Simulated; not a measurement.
1T (CdI2-type) HfS₂

Computed with PBE0-D3(BJ) (PAW).

Cell: relaxed with PBE-D3(BJ): a = 3.6056 Å, b = 3.6056 Å, c = 5.7679 Å, α = 90.00°, β = 90.00°, γ = 120.00°.

```
Item                            Result
-------------------------  -----------
interlayer binding energy  28.8 meV/Å²
```

Spin–orbit coupling is not included.

The computed numbers hold no vibrational or temperature effects.

It cost around 14 core-minutes (rough) of CPU time.

The program is an electronic-structure code.
